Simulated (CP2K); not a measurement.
# PM3 run of SiH2O2 (SMILES O[Si]O)

What is the vertical ionisation energy of SiH2O2 at PM3? 

Program for the calculation: CP2K 2026.2.

1 further run of the same task is left out (set aside as unsound or not needed).

### 1 Starting point

The species is SiH2O2 (5 atoms), meant as a singlet with charge 0. SMILES: `O[Si]O`. The shape is that of a PBE0-D4/def2-TZVP optimisation. This is one conformer, not always the lowest.

Bond lengths: O1–Si2 1.642 Å, Si2–O3 1.663 Å, O1–H4 0.964 Å, O3–H5 0.960 Å. Angles: O1–Si2–O3 99.4°, Si2–O1–H4 117.5°, Si2–O3–H5 116.1°.

### 2 A single-point energy at PM3

Contents of molecule.inp:

```
&FORCE_EVAL
    METHOD Quickstep
    &DFT
        CHARGE 0
        MULTIPLICITY 1
        ! Quickstep
        &QS
            METHOD PM3
            EPS_DEFAULT 1.0E-10
            &SE
                &COULOMB
                    CUTOFF [angstrom] 50
                    RC_RANGE [angstrom] 0
                &END
                &EXCHANGE
                    CUTOFF [angstrom] 50
                    RC_RANGE [angstrom] 0
                &END
            &END
        &END
        &POISSON
            PERIODIC NONE
            POISSON_SOLVER ANALYTIC
        &END
        ! self-consistent field
        &SCF
            SCF_GUESS ATOMIC
            EPS_SCF 1.0E-07
            MAX_SCF 150
            ADDED_MOS 2
            &DIAGONALIZATION
                ALGORITHM STANDARD
            &END
            &MIXING
                METHOD DIRECT_P_MIXING
                ALPHA 0.4
            &END
        &END
        ! extra output
        &PRINT
            &MOMENTS
                PERIODIC F
                REFERENCE COM
                MAX_MOMENT 1
            &END
            &MO ON
                ENERGIES T
                OCCUPATION_NUMBERS T
                NDIGITS 6
                &EACH
                    QS_SCF 0
                &END
                ADD_LAST NUMERIC
            &END
            &HIRSHFELD OFF
            &END
        &END
    &END
    &SUBSYS
        &CELL
            ABC [angstrom] 15.3 13.4 13.4
            PERIODIC NONE
        &END
        &COORD
            UNIT bohr
            O     -2.7272527    -0.1995551    -0.5196747
            Si    -0.4006219    -1.4953403     1.0727975
            O      1.9577563     0.3543236     0.1296352
            H     -2.3279536     1.2262433    -1.5800000
            H      3.5925583    -0.0247554     0.8190073
        &END
        &TOPOLOGY
            &CENTER_COORDINATES
            &END
        &END
    &END
&END
&GLOBAL
    PROJECT molecule
    RUN_TYPE ENERGY
    PRINT_LEVEL MEDIUM
&END
```

The run is started by

```console
$ OMP_NUM_THREADS=1 cp2k.psmp -i molecule.inp > molecule.out 2>&1
```

Output:

```text
CP2K| version string:                                       CP2K version 2026.2
[...]
 GLOBAL| Method name                                                        CP2K
[...]
 GLOBAL| Run type                                                         ENERGY
[...]
                             - Atoms:                                          5
[...]
                             - Spherical basis functions:                     14
[...]
 Number of electrons:                                                         18
[...]
     1 P_Mix/Diag. 0.40E+00    0.0     0.74741196       -21.9580737121 -2.20E+01
[...]
    17 DIIS/Diag.  0.24E-07    0.0     0.00000005       -25.4582387071 -1.35E-13
  *** SCF run converged in    17 steps ***
  Core-core repulsion energy [eV]:                            720.16010056624032
  Core Hamiltonian energy [eV]:                             -1148.42731855686384
  Two-electron integral energy [eV]:                         -528.97337555874287
  Electronic energy [eV]:                                   -1412.91400633623539
  Total energy [eV]:                                         -692.75390576999496
  Atomic reference energy [eV]:                               687.00366160578494
  Heat of formation [kcal/mol]:                              -132.60379110003535
[...]
 SE_DIPOLE| Moment [Debye]         -1.55970635      -1.18490440       0.59384691
 SE_DIPOLE| Derivative [a.u.]       0.00000000       0.00000000       0.00000000
 ENERGY| Total FORCE_EVAL ( QS ) energy [hartree]            -25.458238707072709
[...]
```

Wall time 0.28 s (1 thread of Arm Neoverse V1, shared host).

### 3 The doublet cation at the same level

Contents of qs.inp:

```
&GLOBAL
  PROJECT qs
  RUN_TYPE ENERGY
  PRINT_LEVEL MEDIUM
&END GLOBAL
&FORCE_EVAL
  METHOD QUICKSTEP
  &DFT
    CHARGE 1
    MULTIPLICITY 2
    UNRESTRICTED_KOHN_SHAM T
    ! Quickstep
    &QS
      METHOD PM3
      EPS_DEFAULT 1.0E-10
      &SE
        &COULOMB
          CUTOFF [angstrom] 50
          RC_RANGE [angstrom] 0
        &END COULOMB
        &EXCHANGE
          CUTOFF [angstrom] 50
          RC_RANGE [angstrom] 0
        &END EXCHANGE
      &END SE
    &END QS
    ! no periodic images
    &POISSON
      PERIODIC NONE
      POISSON_SOLVER ANALYTIC
    &END POISSON
    ! SCF settings
    &SCF
      SCF_GUESS ATOMIC
      EPS_SCF 1.0E-07
      MAX_SCF 150
      ADDED_MOS 2
      &DIAGONALIZATION
        ALGORITHM STANDARD
      &END DIAGONALIZATION
      &MIXING
        METHOD DIRECT_P_MIXING
        ALPHA 0.4
      &END MIXING
    &END SCF
    &PRINT
      &MOMENTS
        PERIODIC F
        REFERENCE COM
        MAX_MOMENT 1
      &END MOMENTS
      &MO ON
        ENERGIES T
        OCCUPATION_NUMBERS T
        NDIGITS 6
        &EACH
          QS_SCF 0
        &END EACH
        ADD_LAST NUMERIC
      &END MO
      &HIRSHFELD OFF
      &END HIRSHFELD
    &END PRINT
  &END DFT
  ! structure
  &SUBSYS
    &CELL
      ABC 15.3 13.4 13.4
      PERIODIC NONE
    &END CELL
    &COORD
      UNIT bohr
      O     -2.7272527    -0.1995551    -0.5196747
      Si    -0.4006219    -1.4953403     1.0727975
      O      1.9577563     0.3543236     0.1296352
      H     -2.3279536     1.2262433    -1.5800000
      H      3.5925583    -0.0247554     0.8190073
    &END COORD
    &TOPOLOGY
      &CENTER_COORDINATES
      &END CENTER_COORDINATES
    &END TOPOLOGY
  &END SUBSYS
&END FORCE_EVAL
```

The run is started by

```console
$ OMP_NUM_THREADS=1 cp2k.psmp -i qs.inp > qs.out 2>&1
```

Output:

```text
CP2K| version string:                                       CP2K version 2026.2
[...]
 GLOBAL| Method name                                                        CP2K
[...]
 GLOBAL| Run type                                                         ENERGY
[...]
                             - Atoms:                                          5
[...]
                             - Spherical basis functions:                     14
[...]
 Number of electrons:                                                          9
[...]
     1 P_Mix/Diag. 0.40E+00    0.0     0.46666126       -21.4194375835 -2.14E+01
[...]
    19 DIIS/Diag.  0.45E-07    0.0     0.00000004       -25.1639648662 -8.53E-14
  *** SCF run converged in    19 steps ***
  Core-core repulsion energy [eV]:                            720.16010056624032
  Core Hamiltonian energy [eV]:                             -1120.50176618317482
  Two-electron integral energy [eV]:                         -568.80928342133393
  Electronic energy [eV]:                                   -1404.90640789384179
  Total energy [eV]:                                         -684.74630732760136
  Atomic reference energy [eV]:                               687.00366160578494
  Heat of formation [kcal/mol]:                                52.05583042996988
[...]
 SE_DIPOLE| Moment [Debye]         -1.61476853       2.10077995      -2.07561645
 SE_DIPOLE| Derivative [a.u.]       0.00000000       0.00000000       0.00000000
 ENERGY| Total FORCE_EVAL ( QS ) energy [hartree]            -25.163964866219729
[...]
```

Run time: 0.3 s. Hardware: 1 thread of Arm Neoverse V1, shared host.

### 4 Results

Level: PM3.

```
                                          quantity            value
                      singlet SiH2O2: total energy     -25.45824 Eh
                     singlet SiH2O2: dipole moment           2.05 D
                       singlet SiH2O2: HOMO energy         -8.09 eV
                       singlet SiH2O2: LUMO energy         -0.63 eV
                     singlet SiH2O2: HOMO–LUMO gap          7.47 eV
                 singlet SiH2O2: heat of formation  -132.6 kcal/mol
                      doublet cation: total energy     -25.16396 Eh
doublet cation: HOMO energy (highest over α and β)        -14.23 eV
 doublet cation: LUMO energy (lowest over α and β)         -7.93 eV
                 doublet cation: heat of formation    52.1 kcal/mol
vertical ionisation energy (to the doublet cation)         8.008 eV
```

In words: Removing an electron at fixed nuclei costs 8.01 eV (773 kJ/mol).
